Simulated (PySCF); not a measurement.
Delta-SCF ions had no search for a lower state. Excitations are Tamm–Dancoff values on a coarser integration grid. The basis has no diffuse functions, so Rydberg states are missing or too high.

Cartesian coordinates (Å):
```xyz
17

C     -1.4773     0.6250     0.3705
C     -0.8606    -0.8427     0.5731
C      0.4440    -0.9015    -0.3208
C      1.6182    -0.0344     0.2700
C      0.8409     1.2814     0.4054
C     -0.2671     1.1563    -0.3754
C      0.0249     0.0768    -1.4270
H     -2.4129     0.6029    -0.2096
H     -1.6616     1.1190     1.3347
H     -1.5667    -1.6175     0.2358
H     -0.6415    -1.0276     1.6366
H      0.7201    -1.9316    -0.6042
H      2.4943    -0.0595    -0.4043
H      1.9674    -0.3509     1.2666
H      0.8058     1.7966     1.3715
H     -0.8625    -0.2328    -2.0000
H      0.8346     0.3403    -2.1229
```
Charge 0, multiplicity 1.

**Question.** What HOMO, total energy, vertical ionisation energy (Delta-SCF), dipole moment, S1–T1 gap (TDA), brightest of the four lowest singlets (TDA), LUMO and S1 oscillator strength does CAM-B3LYP-D3(BJ)/def2-TZVP // B3LYP-D3(BJ)/def2-SVP run with PySCF 2.14.0 give?

**Answer.** 
```yaml
HOMO: -7.22 eV
total_energy: -272.5915 Ha
vertical ionisation energy (Delta-SCF): 7.86 eV
dipole_moment: 1.41 D
S1–T1 gap (TDA): 2.88 eV
brightest of the four lowest singlets (TDA): 4.55 eV
LUMO: 0.01 eV
S1 oscillator strength: 0.094
```
